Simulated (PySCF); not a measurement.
# [NH3]+ (SMILES [NH3+]): UCISD/SBKJC (core potential)

Aim: the energy change on altering one bond length of [NH3]+ at UCISD/SBKJC (core potential), from 2 runs. Input form: a Python script.

The results are computed with PySCF 2.14.0.

12 further runs of the same task are left out: 1 that didn't finish, 11 set aside as unsound or not needed.

## 1. The molecule

[NH3]+ has 4 atoms, charge +1, and is taken as a doublet. SMILES: `[NH3+]`. The coordinates come from a GFN2-xTB relaxation.

Bond lengths: N1–H2 1.028 Å, N1–H3 1.028 Å, N1–H4 1.028 Å. Angles: H2–N1–H3 120.0°, H2–N1–H4 120.0°, H3–N1–H4 120.0°.

## 2. A single-point energy at UCISD/SBKJC (core potential)

Input file input.py:

```python
from pyscf import gto, scf, ci

system = gto.Mole()
system.atom = '''
N      0.000140    -0.000820    -0.000330
H      0.510700    -0.238750     0.859300
H     -0.995460    -0.239520    -0.089810
H      0.484620     0.479080    -0.769160
'''
system.verbose = 3
system.spin = 1
system.basis = 'sbkjc'
system.max_memory = 1860
system.ecp = {'N': 'sbkjc'}
system.charge = 1
system.build()

mf = scf.UHF(system)
mf.conv_tol = 1e-10
mf.kernel()
if not mf.converged:
    mf = mf.newton().run(mf.mo_coeff, mf.mo_occ)

cisd = ci.CISD(mf)
cisd.kernel()
e_final = cisd.e_tot
print('E = %.10f Eh' % e_final)
```

On the command line:

```
$ OMP_NUM_THREADS=1 python input.py
```

The program printed:

```text
converged SCF energy = -11.0888075854654  <S^2> = 0.76099611  2S+1 = 2.010966
E(UCISD) = -11.17805948152978  E_corr = -0.08925189606440181
E = -11.1780594815 Eh
```

Wall time 0.83 s (1 thread of Intel Xeon Platinum 8259CL at 2.50GHz (Skylake/Cascade Lake), shared host); peak memory 0.12 GiB.

## 3. The distorted shape

Input file input.py:

```python
from pyscf import gto, ci

mol = gto.M(
    atom=[
    ('N', (0.796628, 0.190142, 0.071255)),
    ('H', (1.307188, -0.047788, 0.930885)),
    ('H', (-0.995460, -0.239520, -0.089810)),
    ('H', (1.281108, 0.670042, -0.697575)),
],
    spin=1,
    ecp={'N': 'sbkjc'},
    verbose=3,
    basis='sbkjc',
    charge=1,
    max_memory=1860,
)

mf = mol.UHF()
mf.conv_tol = 1e-10
mf.kernel()
if not mf.converged:
    mf = mf.newton().run(mf.mo_coeff, mf.mo_occ)

cisd = ci.CISD(mf)
cisd.kernel()
e_final = cisd.e_tot
print('E = %.10f Eh' % e_final)
```

On the command line:

```
$ OMP_NUM_THREADS=1 python input.py
```

The program printed:

```text
SCF not converged.
SCF energy = -10.9267393763064 after 50 cycles  <S^2> = 0.92306133  2S+1 = 2.1661591
converged SCF energy = -10.953479216582  <S^2> = 1.2424208  2S+1 = 2.4432935
E(UCISD) = -11.04564688873552  E_corr = -0.09216767215350116
E = -11.0456468887 Eh
```

Wall time 1.1 s (1 thread of Intel Xeon Platinum 8259CL at 2.50GHz (Skylake/Cascade Lake), shared host); peak memory 0.12 GiB.

## 4. What came out

At UCISD/SBKJC (core potential):

| quantity | value |
| --- | --- |
| first shape: total energy | -11.17806 Eh |
| first shape: HOMO energy (Hartree–Fock orbitals) (highest over α and β) | -24.94 eV |
| first shape: LUMO energy (Hartree–Fock orbitals) (lowest over α and β) | -6.65 eV |
| first shape: correlation energy | -89.3 mEh |
| first shape: ⟨S²⟩ of the reference determinant | 0.761 |
| distorted shape: total energy | -11.04565 Eh |
| distorted shape: HOMO energy (Hartree–Fock orbitals) (highest over α and β) | -21.00 eV |
| distorted shape: LUMO energy (Hartree–Fock orbitals) (lowest over α and β) | -6.80 eV |
| distorted shape: correlation energy | -92.2 mEh |
| distorted shape: ⟨S²⟩ of the reference determinant | 1.242 |
| energy change with the N1–H3 bond stretched from 1.028 to 1.850 Å | 3.603 eV |

What this shows: With the N1–H3 bond stretched from 1.028 to 1.850 Å the energy rises by 3.60 eV (348 kJ/mol). The first shape isn't relaxed at this level, so the change isn't measured from a minimum. Mulliken charges (first shape) of the mean-field density run from -0.37 on N1 to +0.46 on H2; they depend strongly on the basis. ⟨S²⟩ (distorted shape) is 1.24 where a pure doublet has 0.75: the reference is spin-contaminated.
